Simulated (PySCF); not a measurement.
Gas-phase reaction: 2 AlCl₃.NH₃ + AlH₃ = 6 Cl + 3 AlH + 2 NH₃

Computed with PySCF (xtb for GFN2) and rigid-rotor harmonic-oscillator thermochemistry at 1 bar. † marks an energy on the PBE0/def2-TZVP geometry and frequencies; other levels use their own. MP2 and CCSD(T) freeze the core. Open shells (unrestricted): Cl (multiplicity 2); the rest are closed-shell singlets. GFN2 has no spin-polarisation term. Spin-orbit splitting is ignored; it lowers the true energy and changes the entropy of Cl. Adducts (AlCl₃.NH₃) have no counterpoise correction, and HF, PBE, BLYP, B3LYP and PBE0 lack dispersion. AlH₃: computed as isolated molecules; such fragments, hydroxides, amides, oligomers or adducts are transient or little studied in the gas. MP2 isn't extrapolated to the basis-set limit. CCSD(T) isn't extrapolated to the basis-set limit.

```
level               ΔH°(298 K), kJ
------------------  --------------
BLYP/def2-TZVP†               2617
CCSD(T)/def2-SVP†                …
GFN2-xTB                      3017
HF/def2-TZVP†                    …
MP2/def2-TZVPP†               2933
PBE/def2-SVP                  2879
PBE/def2-TZVP†                   …
r2SCAN/def2-TZVP†                …
LDA/def2-TZVP†                3174
ωB97X-V/def2-TZVP†            2877
```

What belongs in the gaps?


- CCSD(T)/def2-SVP†, ΔH°(298 K), kJ: 2678
- HF/def2-TZVP†, ΔH°(298 K), kJ: 2348
- PBE/def2-TZVP†, ΔH°(298 K), kJ: 2809
- r2SCAN/def2-TZVP†, ΔH°(298 K), kJ: 2932
